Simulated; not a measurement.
Born–Oppenheimer molecular dynamics of CH$_{8}$OSi (11 atoms, charge 0, multiplicity 1). It starts at the highest image of a converged band. Of that band: Neighbouring images differ by up to 2.3 eV, so the band resolves the path poorly. A vibrational analysis at the climbing image gives one clearly imaginary mode, 1080i cm⁻¹: a first-order saddle point.

Computed with RKS revPBE-D4/def2-SVP.

| Item | Value |
| --- | --- |
| ensemble | NVE (velocity Verlet) |
| time step | 0.5 fs |
| steps asked | 200 |
| starting velocities drawn for | 300 K |
| seed | 5324 |

Frames 2.5 fs apart, positions in Å, forces in eV/Å.

Velocities at 15.0 fs (Å/ps):

```
Si 1.68 2.77 -8.12
C 7.48 -15.60 10.99
H 3.05 -19.62 26.16
H 19.66 7.57 -7.94
H -11.26 28.52 25.52
H -18.66 8.41 -17.76
O -4.87 1.79 2.52
H -21.43 22.44 -8.33
H 2.56 -20.57 22.73
H -6.65 13.56 0.82
H -26.09 39.72 14.20
```

```xyz
11
Properties=species:S:1:pos:R:3:forces:R:3 time_fs=15.0 energy_less_start_eV=-0.500 T=729
Si -0.697 0.811 -0.205 1.12 0.52 -2.98
C 0.370 -1.004 0.917 0.57 -2.36 3.15
H -1.633 -0.246 -0.727 -0.10 0.04 0.22
H -0.931 1.151 1.235 0.38 0.05 0.00
H -1.124 2.042 -0.951 -0.05 0.32 0.01
H 0.531 -0.593 -0.016 0.60 1.09 -2.65
O 0.995 0.540 -1.154 -1.73 0.50 1.49
H -0.637 -1.232 1.228 -0.68 -0.28 0.17
H 0.905 -1.942 0.683 0.06 -0.41 0.37
H 0.906 -0.467 1.703 0.26 0.15 0.25
H 0.991 0.750 -2.104 -0.41 0.38 -0.03
11
Properties=species:S:1:pos:R:3:forces:R:3 time_fs=17.5 energy_less_start_eV=-0.815 T=1000
Si -0.692 0.818 -0.228 0.78 0.82 -2.28
C 0.390 -1.047 0.950 -0.57 -0.21 -0.32
H -1.628 -0.291 -0.656 -0.07 0.36 0.01
H -0.870 1.170 1.216 0.36 -0.03 0.04
H -1.153 2.118 -0.888 0.09 -0.21 -0.10
H 0.501 -0.563 -0.099 0.54 -1.23 1.29
O 0.980 0.546 -1.145 -1.90 0.99 0.76
H -0.696 -1.185 1.211 0.84 -0.35 0.11
H 0.912 -2.003 0.751 -0.08 -0.12 0.31
H 0.896 -0.430 1.711 0.13 -0.18 0.04
H 0.915 0.859 -2.071 -0.14 0.18 0.13
11
Properties=species:S:1:pos:R:3:forces:R:3 time_fs=20.0 energy_less_start_eV=-0.882 T=1060
Si -0.685 0.828 -0.256 0.61 1.04 -1.44
C 0.406 -1.092 0.981 -0.77 0.71 -1.13
H -1.627 -0.315 -0.585 -0.05 0.53 -0.17
H -0.788 1.187 1.199 0.33 -0.12 -0.04
H -1.176 2.182 -0.832 0.18 -0.60 -0.23
H 0.503 -0.597 -0.120 0.56 -1.86 2.34
O 0.957 0.555 -1.133 -2.13 1.58 -0.24
H -0.711 -1.160 1.202 1.26 -0.53 0.21
H 0.914 -2.072 0.838 -0.19 0.13 0.34
H 0.895 -0.406 1.722 -0.04 -0.63 -0.28
H 0.832 0.979 -2.029 0.24 -0.26 0.65
11
Properties=species:S:1:pos:R:3:forces:R:3 time_fs=22.5 energy_less_start_eV=-1.379 T=1483
Si -0.676 0.839 -0.288 0.69 1.08 -0.61
C 0.420 -1.134 1.008 0.30 -0.21 0.23
H -1.630 -0.309 -0.524 -0.07 0.44 -0.29
H -0.687 1.198 1.179 0.27 -0.18 -0.16
H -1.189 2.212 -0.789 0.13 -0.64 -0.39
H 0.538 -0.733 -0.016 0.52 -0.60 0.27
O 0.926 0.570 -1.122 -2.21 1.35 -0.02
H -0.659 -1.165 1.206 -0.04 -0.60 0.45
H 0.906 -2.134 0.944 -0.18 0.16 0.42
H 0.892 -0.416 1.718 0.11 -0.57 -0.10
H 0.763 1.085 -1.952 0.49 -0.22 0.21
11
Properties=species:S:1:pos:R:3:forces:R:3 time_fs=25.0 energy_less_start_eV=-1.485 T=1578
Si -0.667 0.853 -0.320 0.51 0.83 0.51
C 0.435 -1.177 1.038 0.61 -2.00 3.39
H -1.637 -0.277 -0.480 -0.14 0.20 -0.36
H -0.570 1.198 1.149 0.11 -0.17 -0.20
H -1.194 2.206 -0.770 -0.02 -0.29 -0.58
H 0.607 -0.901 0.087 0.83 1.06 -3.86
O 0.887 0.590 -1.111 -1.64 0.63 0.34
H -0.611 -1.206 1.236 -1.29 -0.41 0.46
H 0.887 -2.187 1.076 -0.03 -0.04 0.49
H 0.898 -0.458 1.711 0.45 0.02 0.42
H 0.722 1.180 -1.865 0.61 0.18 -0.63
11
Properties=species:S:1:pos:R:3:forces:R:3 time_fs=27.5 energy_less_start_eV=-1.859 T=1895
Si -0.656 0.869 -0.352 -0.30 0.48 1.70
C 0.452 -1.230 1.080 0.37 -1.27 -0.47
H -1.651 -0.233 -0.456 -0.19 0.00 -0.37
H -0.446 1.188 1.109 -0.13 -0.08 -0.12
H -1.202 2.183 -0.785 -0.20 0.21 -0.69
H 0.716 -1.024 0.016 -0.29 -0.05 0.49
O 0.843 0.613 -1.099 -0.46 0.75 -0.92
H -0.625 -1.270 1.290 -0.12 -0.02 -0.09
H 0.867 -2.243 1.236 0.10 -0.10 0.35
H 0.928 -0.499 1.726 0.40 0.29 0.43
H 0.719 1.281 -1.809 0.82 -0.22 -0.31
11
Properties=species:S:1:pos:R:3:forces:R:3 time_fs=30.0 energy_less_start_eV=-1.660 T=1728
Si -0.646 0.885 -0.380 -1.88 0.59 2.57
C 0.472 -1.288 1.122 0.49 -0.94 -1.33
H -1.677 -0.188 -0.455 -0.10 -0.10 -0.31
H -0.331 1.173 1.061 -0.39 0.05 0.06
H -1.220 2.171 -0.841 -0.23 0.36 -0.57
H 0.811 -1.143 -0.044 -1.03 -0.34 2.73
O 0.796 0.638 -1.090 1.49 0.85 -2.50
H -0.647 -1.336 1.340 1.06 0.30 -0.51
H 0.851 -2.301 1.416 0.06 0.28 -0.09
H 0.978 -0.528 1.763 -0.22 -0.22 -0.28
H 0.763 1.368 -1.770 0.75 -0.83 0.22
11
Properties=species:S:1:pos:R:3:forces:R:3 time_fs=32.5 energy_less_start_eV=-1.700 T=1761
Si -0.640 0.903 -0.402 -3.80 1.21 2.98
C 0.494 -1.352 1.158 0.95 -1.04 0.19
H -1.708 -0.149 -0.472 0.11 -0.11 -0.21
H -0.239 1.162 1.018 -0.63 0.16 0.25
H -1.252 2.179 -0.930 -0.06 0.04 -0.20
H 0.848 -1.281 0.045 -0.81 -0.14 1.76
O 0.756 0.667 -1.091 3.58 -0.16 -3.08
H -0.615 -1.385 1.362 0.66 0.42 -0.50
H 0.840 -2.344 1.591 0.03 0.51 -0.52
H 1.017 -0.568 1.785 -0.55 -0.42 -0.57
H 0.851 1.411 -1.723 0.52 -0.48 -0.10
11
Properties=species:S:1:pos:R:3:forces:R:3 time_fs=35.0 energy_less_start_eV=-1.615 T=1688
Si -0.642 0.924 -0.418 -4.82 1.78 2.80
C 0.521 -1.421 1.196 0.37 -1.15 4.04
H -1.732 -0.117 -0.502 0.28 -0.13 -0.10
H -0.184 1.160 0.989 -0.80 0.23 0.34
H -1.286 2.189 -1.030 0.14 -0.29 0.24
H 0.845 -1.427 0.220 0.77 -0.06 -2.89
O 0.728 0.695 -1.103 4.63 -1.17 -3.08
H -0.548 -1.409 1.355 -0.84 0.39 -0.21
H 0.830 -2.359 1.736 0.10 0.14 -0.55
H 1.027 -0.628 1.777 -0.20 0.23 -0.17
H 0.972 1.426 -1.682 0.38 0.03 -0.41
11
Properties=species:S:1:pos:R:3:forces:R:3 time_fs=37.5 energy_less_start_eV=-1.770 T=1820
Si -0.654 0.948 -0.428 -4.13 1.92 1.99
C 0.549 -1.496 1.252 -0.13 -0.71 1.82
H -1.740 -0.092 -0.538 0.32 -0.21 0.00
H -0.176 1.172 0.981 -0.86 0.24 0.29
H -1.314 2.183 -1.117 0.17 -0.31 0.53
H 0.877 -1.579 0.254 0.58 -0.16 -1.76
O 0.718 0.718 -1.127 4.55 -0.86 -3.10
H -0.524 -1.411 1.334 -0.86 0.20 -0.09
H 0.827 -2.368 1.852 0.19 -0.64 -0.05
H 1.026 -0.674 1.759 0.36 0.99 0.23
H 1.111 1.436 -1.661 -0.20 -0.47 0.14
11
Properties=species:S:1:pos:R:3:forces:R:3 time_fs=40.0 energy_less_start_eV=-1.938 T=1965
Si -0.675 0.977 -0.434 -2.11 1.54 0.86
C 0.577 -1.574 1.316 -0.32 0.35 -2.05
H -1.729 -0.081 -0.574 0.26 -0.32 0.06
H -0.220 1.198 0.989 -0.80 0.22 0.13
H -1.332 2.160 -1.172 0.03 -0.04 0.58
H 0.941 -1.737 0.192 -0.56 0.29 2.17
O 0.724 0.739 -1.162 3.03 -0.82 -2.00
H -0.543 -1.402 1.308 0.78 -0.30 0.04
H 0.834 -2.412 1.963 0.06 -0.64 0.13
H 1.042 -0.670 1.749 0.14 0.09 -0.19
H 1.241 1.422 -1.634 -0.51 -0.36 0.26
11
Properties=species:S:1:pos:R:3:forces:R:3 time_fs=42.5 energy_less_start_eV=-1.988 T=2009
Si -0.700 1.008 -0.438 0.06 0.78 -0.13
C 0.603 -1.650 1.372 -0.09 0.92 -1.90
H -1.703 -0.088 -0.607 0.22 -0.35 0.10
H -0.311 1.238 1.005 -0.60 0.18 -0.02
H -1.349 2.135 -1.194 -0.22 0.40 0.39
H 0.976 -1.879 0.242 -0.59 0.44 2.45
O 0.741 0.756 -1.205 0.51 -1.37 -0.31
H -0.522 -1.411 1.285 1.19 -0.68 0.31
H 0.844 -2.488 2.078 -0.26 0.36 -0.40
H 1.067 -0.662 1.730 -0.17 -1.16 -0.39
H 1.345 1.391 -1.594 -0.04 0.48 -0.09
```

Of the whole run (100 fs, mean temperature of the second half 1895 K): The conserved energy stayed within 0.29 meV per atom of its start (net change 0.077 meV per atom), so the integration is sound. The system heated up, since it started high on the potential surface and ran downhill. A run of 0.1 ps of so small a system gives no equilibrium averages. The orbitals stay closed-shell, which can raise the energy where a bond breaks towards radicals; this wasn't checked here.

Run time: 2.5 min on 2 threads of Intel(R) Xeon(R) Platinum 8488C (Sapphire Rapids), on a shared host, peak memory 0.14 GiB.
